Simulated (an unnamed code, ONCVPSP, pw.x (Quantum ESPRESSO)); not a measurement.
## What a changed setting does to a pw.x run (fcc Pa)

Potential: optimised norm-conserving Vanderbilt (ONCV), ONCVPSP 4.0.1.1 (patched build), PBE; core [Xe] 4f14 5d10, reference 5f2 6s2 6p6 6d1 7s2; waves: 6s+7s: rc 3.24 bohr, ncon 4, nbas 7, qcut 4.9 1/bohr, 2 projectors; 6p: rc 3.18 bohr, ncon 4, nbas 7, qcut 4.5 1/bohr, 2 projectors, debl 2.1 Ha; 6d: rc 3.46 bohr, ncon 4, nbas 9, qcut 3 1/bohr, 1 projector; 5f: rc 2.42 bohr, ncon 4, nbas 8, qcut 8.4 1/bohr, 2 projectors, debl 2 Ha; local part: polynomial inside 2.20 bohr (lpopt 5, dvloc0 0 Ha); core correction: Teter function, fcfact 3.75, rcfact 1.45.

The reference run (k-mesh 12³, cutoffs 65/260 Ry, Fermi–Dirac 0.01 Ry, mixing_beta 0.4, conv_thr 1e-9, no spin) gives 1.02 GPa at 25.207 Å³/atom, where all-electron LAPW gives 0.66 GPa. This run, with its own iteration cap, changes startingwfc to atomic.

```
&control
  calculation='scf', prefix='x', pseudo_dir='./', outdir='./tmp', tstress=.true., disk_io='none'
/
&system
  ibrav=0, nat=1, ntyp=1, ecutwfc=65, ecutrho=260, nbnd=14,
  occupations='smearing', smearing='fd', degauss=0.01
/
&electrons
  conv_thr=1e-09, mixing_beta=0.4, electron_maxstep=50, startingwfc='atomic'
/
ATOMIC_SPECIES
Pa 1.0 Pa.UPF
CELL_PARAMETERS angstrom
  0.00000000 2.32718221 2.32718221
  2.32718221 0.00000000 2.32718221
  2.32718221 2.32718221 0.00000000
ATOMIC_POSITIONS crystal
Pa 0.0000 0.0000 0.0000
K_POINTS automatic
12 12 12 0 0 0
```

```bash
pw.x < Pa.scf.in > Pa.scf.out
```

Problem. How does the run end?

Solution. It converges in 10 iterations; the free energy moves by +0.0 meV/atom and the pressure by -0.01 GPa. The result is that of the reference run.

```
Message from routine setup:
     using ibrav=0 with symmetry is DISCOURAGED, use correct ibrav instead
     lattice parameter (alat)  =       6.2193  a.u.
     unit-cell volume          =     170.1053 (a.u.)^3
     number of electrons       =        13.00
     number of Kohn-Sham states=           14
     kinetic-energy cutoff     =      65.0000  Ry
     charge density cutoff     =     260.0000  Ry
     scf convergence threshold =      1.0E-09
     Exchange-correlation= PBE
     number of k points=    72  Fermi-Dirac smearing, width (Ry)=  0.0100
     iteration #  1     ecut=    65.00 Ry     beta= 0.40
     total energy              =     -96.91463305 Ry
     estimated scf accuracy    <       0.40589451 Ry
     iteration #  2     ecut=    65.00 Ry     beta= 0.40
     total energy              =     -96.97845020 Ry
     estimated scf accuracy    <       0.00424153 Ry
     iteration #  3     ecut=    65.00 Ry     beta= 0.40
     total energy              =     -96.98014051 Ry
     estimated scf accuracy    <       0.00099075 Ry
     [... 4 iterations left out ...]
     iteration #  8     ecut=    65.00 Ry     beta= 0.40
     total energy              =     -96.98050146 Ry
     estimated scf accuracy    <          7.7E-09 Ry
     iteration #  9     ecut=    65.00 Ry     beta= 0.40
     total energy              =     -96.98050147 Ry
     estimated scf accuracy    <          2.1E-09 Ry
     iteration # 10     ecut=    65.00 Ry     beta= 0.40
     the Fermi energy is    20.0233 ev
!    total energy              =     -96.98050147 Ry
     estimated scf accuracy    <          2.6E-10 Ry
     smearing contrib. (-TS)   =      -0.00790674 Ry
     The total energy is F=E-TS. E is the sum of the following terms:
     one-electron contribution =       5.99426288 Ry
     hartree contribution      =       7.31363634 Ry
     xc contribution           =     -22.18499309 Ry
     ewald contribution        =     -88.09550085 Ry
     convergence has been achieved in  10 iterations
          total   stress  (Ry/bohr**3)                   (kbar)     P=       10.11
     Message from routine punch:
     Nothing written, as per user request (disk_io='none')
```

The run took about 27 s on one core of a shared host (Neoverse-N1, 64 threads, 124 GiB, load 59).

The version of Quantum ESPRESSO was 7.5.
